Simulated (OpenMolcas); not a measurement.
# A workflow on AlH (SMILES [AlH])

Wanted: the energy (HF/6-311G), then the energy (CASSCF(2,2)/6-311G), then a single-point energy (CASPT2(2,2)/6-311G), then the energy (SC-NEVPT2(2,2)/6-311G), then a single-point energy (MRCI(2,2)/6-311G) of AlH. 

The results are computed with OpenMolcas 26.06.

1 further run of the same task is left out (set aside as unsound or not needed).

### 1 The structure to begin with

AlH has 2 atoms, charge 0, and is taken as a singlet. SMILES: `[AlH]`. Geometry: a GFN2-xTB relaxation, a rough one for these elements and not checked as a minimum.

Bond lengths: Al1–H2 1.613 Å.

### 2 A single-point energy at HF/6-311G (run 1)

The input, step1.input:

```
>>> EXPORT MOLCAS_PRINT=2

&GATEWAY
  BASLIB
  $CurrDir
  BASISSET
  Al.6-311G....
  Al1 0.000000 0.000000 0.000000 angstrom
  End of Basis
  BASISSET
  H.6-311G....
  H2 0.000000 0.000000 1.613470 angstrom
  End of Basis

&SEWARD

&SCF
  PRORBITALS
  1 1
```

The basis set 6-311G is read from a file made from the Basis Set Exchange's data (not shown).

The run is started by

```console
$ export MOLCAS_MEM=1860
$ pymolcas step1.input > step1.log
```

Output:

```text
--- Start Module: gateway ---
[...]
--- Stop Module: gateway /rc=_RC_ALL_IS_WELL_ ---
--- Start Module: seward ---
[...]
      Basis functions           24
--- Stop Module: seward /rc=_RC_ALL_IS_WELL_ ---
--- Start Module: scf ---
[...]
       Convergence after   8 Iterations
[...]
::    Total SCF energy                               -242.4438248799
[...]
      Total spin, S                                     0.0000000000
[...]
      Total electronic charge=   14.000000
      Total            charge=   -0.000000
[...]
      Dipole Moment (debye):
      Origin of the operator (angstrom)=    0.0000    0.0000    0.0581
                   X= -2.0366E-15               Y=  7.9009E-16               Z=  3.0597E-01           Total=  3.0597E-01
      Quadrupole Moment (debye*angstrom):
[...]
--- Stop Module: scf /rc=_RC_ALL_IS_WELL_ ---
[...]
```

Wall time 1.5 s (1 thread of Arm Neoverse V1, shared host); peak memory 0.37 GiB.

### 3 A single-point energy at CASSCF(2,2)/6-311G (run 2)

The input, step2.inp:

```
&gateway
  baslib=$CurrDir
  basisset
  Al.6-311G....
  Al1 0.000000 0.000000 0.000000 angstrom
  End of Basis
  basisset
  H.6-311G....
  H2 0.000000 0.000000 1.613470 angstrom
  End of Basis

&seward

&rasscf
  fileorb=$CurrDir/step1.ScfOrb
  spin=1
  nactel=2 0 0
  inactive=6
  ras2=2
  orblisting=Nothing
  orbappear=Compact
```

The basis set 6-311G is read from a file made from the Basis Set Exchange's data (not shown).

The run is started by

```console
$ export MOLCAS_MEM=1860
$ pymolcas step2.inp > step2.log
```

Output:

```text
--- Start Module: gateway ---
[...]
--- Stop Module: gateway /rc=_RC_ALL_IS_WELL_ ---
--- Start Module: seward ---
[...]
      Basis functions           24
--- Stop Module: seward /rc=_RC_ALL_IS_WELL_ ---
--- Start Module: rasscf ---
[...]
      Number of active orbitals                  2
[...]
      Spin quantum number                      0.0
[...]
      Active orbitals                            2
[...]
      Number of CSFs                             3
[...]
      Number of root(s) required                 1
[...]
      Convergence after 13 iterations
[...]
      printout of CI-coefficients larger than  0.05 for root  1
      energy=    -242.455698
      conf/sym  11     Coeff  Weight
             1  20   0.98611 0.97242
             3  02  -0.16607 0.02758
      Natural orbitals and occupation numbers for root  1
      sym 1:   1.944840   0.055160
      ************************************************************************************************************************
      *                                                    Final results                                                     *
[...]
::    RASSCF root number  1 Total energy:   -242.45569775
[...]
      Total electronic charge=   14.000000
      Total            charge=   -0.000000
[...]
      Dipole Moment (debye):
      Origin of the operator (angstrom)=    0.0000    0.0000    0.0581
                   X= -1.7095E-14               Y= -8.2131E-15               Z= -3.0942E-03           Total=  3.0942E-03
      Quadrupole Moment (debye*angstrom):
[...]
--- Stop Module: rasscf /rc=_RC_ALL_IS_WELL_ ---
[...]
```

Wall time 1.7 s (1 thread of Arm Neoverse V1, shared host); peak memory 0.37 GiB.

### 4 A single-point energy at CASPT2(2,2)/6-311G (run 3)

The input, step3.input:

```
&GATEWAY
 BasLib
 $CurrDir
 BasisSet
 Al.6-311G....
 Al1 0.000000 0.000000 0.000000 angstrom
 End of Basis
 BasisSet
 H.6-311G....
 H2 0.000000 0.000000 1.613470 angstrom
 End of Basis

&SEWARD

&RASSCF
 FileOrb
 $CurrDir/step2.RasOrb
 Spin
 1
 Nactel
 2 0 0
 Inactive
 6
 Ras2
 2
 OrbListing
 Nothing
 OrbAppear
 Compact

&CASPT2
 Imaginary
 0.1
 Frozen
 5
```

The basis set 6-311G is read from a file made from the Basis Set Exchange's data (not shown).

The run is started by

```console
$ export MOLCAS_MEM=1860
$ pymolcas step3.input > step3.log
```

Output:

```text
--- Start Module: gateway ---
[...]
--- Stop Module: gateway /rc=_RC_ALL_IS_WELL_ ---
[...]
      Basis functions           24
[...]
--- Start Module: rasscf ---
[...]
      Number of active orbitals                  2
[...]
      Spin quantum number                      0.0
[...]
      Active orbitals                            2
[...]
      Number of CSFs                             3
[...]
      Number of root(s) required                 1
[...]
      Convergence after  4 iterations
[...]
      printout of CI-coefficients larger than  0.05 for root  1
      energy=    -242.455698
      conf/sym  11     Coeff  Weight
             1  20   0.98611 0.97242
             3  02  -0.16607 0.02758
      Natural orbitals and occupation numbers for root  1
      sym 1:   1.944840   0.055160
      ************************************************************************************************************************
      *                                                    Final results                                                     *
[...]
::    RASSCF root number  1 Total energy:   -242.45569775
[...]
      Total electronic charge=   14.000000
      Total            charge=   -0.000000
[...]
      Dipole Moment (debye):
      Origin of the operator (angstrom)=    0.0000    0.0000    0.0581
                   X=  1.7379E-12               Y=  1.3598E-12               Z= -3.0682E-03           Total=  3.0682E-03
      Quadrupole Moment (debye*angstrom):
[...]
--- Stop Module: rasscf /rc=_RC_ALL_IS_WELL_ ---
--- Start Module: caspt2 ---
[...]
 ###    WARNING: User changed nr of frozen orbitals.                         ###
 ###############################################################################
[...]
      E2 (Variational):          -0.0231466199
      Total energy:            -242.4788443675
[...]
      Reference weight:           0.98492
[...]
::    CASPT2 Root  1     Total energy:   -242.47884437
[...]
--- Stop Module: caspt2 /rc=_RC_ALL_IS_WELL_ ---
[...]
```

Wall time 1.6 s (1 thread of Arm Neoverse V1, shared host); peak memory 0.37 GiB.

### 5 A single-point energy at SC-NEVPT2(2,2)/6-311G (run 4)

The input, step4.inp:

```
&GATEWAY
  BasLib=$CurrDir
  BasisSet
  Al.6-311G....
  Al1 0.000000 0.000000 0.000000 angstrom
  End of Basis
  BasisSet
  H.6-311G....
  H2 0.000000 0.000000 1.613470 angstrom
  End of Basis

&SEWARD

&RASSCF
  FileOrb=$CurrDir/step2.RasOrb
  Spin=1
  Nactel=2 0 0
  Inactive=6
  Ras2=2
  OrbListing=Nothing
  OrbAppear=Compact

&CASPT2
  SC-NEVPT2
  Frozen=5
```

The basis set 6-311G is read from a file made from the Basis Set Exchange's data (not shown).

The run is started by

```console
$ export MOLCAS_MEM=1860
$ pymolcas step4.inp > step4.log
```

Output:

```text
--- Start Module: gateway ---
[...]
--- Stop Module: gateway /rc=_RC_ALL_IS_WELL_ ---
[...]
      Basis functions           24
[...]
--- Start Module: rasscf ---
[...]
      Number of active orbitals                  2
[...]
      Spin quantum number                      0.0
[...]
      Active orbitals                            2
[...]
      Number of CSFs                             3
[...]
      Number of root(s) required                 1
[...]
      Convergence after  4 iterations
[...]
      printout of CI-coefficients larger than  0.05 for root  1
      energy=    -242.455698
      conf/sym  11     Coeff  Weight
             1  20   0.98611 0.97242
             3  02  -0.16607 0.02758
      Natural orbitals and occupation numbers for root  1
      sym 1:   1.944840   0.055160
      ************************************************************************************************************************
      *                                                    Final results                                                     *
[...]
::    RASSCF root number  1 Total energy:   -242.45569775
[...]
      Total electronic charge=   14.000000
      Total            charge=   -0.000000
[...]
      Dipole Moment (debye):
      Origin of the operator (angstrom)=    0.0000    0.0000    0.0581
                   X=  1.7379E-12               Y=  1.3598E-12               Z= -3.0682E-03           Total=  3.0682E-03
      Quadrupole Moment (debye*angstrom):
[...]
--- Stop Module: rasscf /rc=_RC_ALL_IS_WELL_ ---
--- Start Module: caspt2 ---
[...]
 ###    WARNING: User changed nr of frozen orbitals.                         ###
 ###############################################################################
[...]
      E2 (Variational):          -0.0213592157
[...]
      E2 (Variational):          -0.0213586721
      Total energy:            -242.4770564197
[...]
      Reference weight:           0.98771
[...]
::    SC-NEVPT2 Root  1     Total energy:   -242.47705642
[...]
--- Stop Module: caspt2 /rc=_RC_ALL_IS_WELL_ ---
[...]
```

Wall time 1.6 s (1 thread of Arm Neoverse V1, shared host); peak memory 0.37 GiB.

### 6 A single-point energy at MRCI(2,2)/6-311G (run 5)

The input, step5.inp:

```
>>> EXPORT MOLCAS_PRINT=2

&GATEWAY
 BasLib
 $CurrDir
 BasisSet
 Al.6-311G....
 Al1 0.000000 0.000000 0.000000 angstrom
 End of Basis
 BasisSet
 H.6-311G....
 H2 0.000000 0.000000 1.613470 angstrom
 End of Basis

&SEWARD

&RASSCF
 FileOrb
 $CurrDir/step2.RasOrb
 Spin
 1
 Nactel
 2 0 0
 Inactive
 6
 Ras2
 2
 OrbListing
 Nothing
 OrbAppear
 Compact

&MOTRA
 LumOrb
 Frozen
 5

&GUGA
 Electrons
 4
 Spin
 1
 Inactive
 1
 Active
 2
 CIAll
 1

&MRCI
 SDCI
```

The basis set 6-311G is read from a file made from the Basis Set Exchange's data (not shown).

The run is started by

```console
$ export MOLCAS_MEM=1860
$ pymolcas step5.inp > step5.log
```

Output:

```text
--- Start Module: gateway ---
[...]
--- Stop Module: gateway /rc=_RC_ALL_IS_WELL_ ---
[...]
      Basis functions           24
[...]
      Number of active orbitals                  2
[...]
      Spin quantum number                      0.0
[...]
      Active orbitals                            2
[...]
      Number of CSFs                             3
[...]
      Number of root(s) required                 1
[...]
      Convergence after  4 iterations
[...]
      printout of CI-coefficients larger than  0.05 for root  1
      energy=    -242.455698
      conf/sym  11     Coeff  Weight
             1  20   0.98611 0.97242
             3  02  -0.16607 0.02758
      Natural orbitals and occupation numbers for root  1
      sym 1:   1.944840   0.055160
      ************************************************************************************************************************
      *                                                    Final results                                                     *
[...]
::    RASSCF root number  1 Total energy:   -242.45569775
[...]
      Dipole Moment (debye):
      Origin of the operator (angstrom)=    0.0000    0.0000    0.0581
                   X=  1.7379E-12               Y=  1.3598E-12               Z= -3.0682E-03           Total=  3.0682E-03
      Quadrupole Moment (debye*angstrom):
[...]
      *** WARNING: Default frozen orbitals is overwritten by user input.
      *** Default values:   2
[...]
--- Start Module: guga ---
[...]
--- Stop Module: guga /rc=_RC_ALL_IS_WELL_ ---
--- Start Module: mrci ---
[...]
       (But an ACPF correction will be computed)
       USE THE DEFAULT ACPF G-VALUE GFAC=  0.50000000000000000
[...]
                      CI ENERGY:  -242.49109861
[...]
                ACPF CORRECTION:    -0.00078551
[...]
      Total electronic charge=   14.000000
      Total            charge=    0.000000
[...]
     ACPF CORRECTION:     -0.00078551
[...]
  CI State   1     Total energy:   -242.49109861     QDav:     -0.00160667     QACPF:     -0.00078551
[...]
--- Stop Module: mrci /rc=_RC_ALL_IS_WELL_ ---
[...]
```

It took 1.6 s on 1 thread of Arm Neoverse V1, shared host; peak memory 0.37 GiB.

### 7 Outcome

| quantity | value |
| --- | --- |
| run 1, HF/6-311G: total energy | -242.44382 Eh |
| run 1, HF/6-311G: dipole moment | 0.31 D |
| run 1, HF/6-311G: HOMO energy | -7.71 eV |
| run 1, HF/6-311G: LUMO energy | 0.59 eV |
| run 1, HF/6-311G: HOMO–LUMO gap | 8.30 eV |
| run 2, CASSCF(2,2)/6-311G: total energy | -242.45570 Eh |
| run 2, CASSCF(2,2)/6-311G: dipole moment (CASSCF density) | 0.00 D |
| run 3, CASPT2(2,2)/6-311G: total energy | -242.47884 Eh |
| run 3, CASPT2(2,2)/6-311G: dipole moment (CASSCF density) | 0.00 D |
| run 4, SC-NEVPT2(2,2)/6-311G: total energy | -242.47706 Eh |
| run 4, SC-NEVPT2(2,2)/6-311G: dipole moment (CASSCF density) | 0.00 D |
| run 5, MRCI(2,2)/6-311G: total energy | -242.49110 Eh |
| run 5, MRCI(2,2)/6-311G: dipole moment (CASSCF density) | 0.00 D |
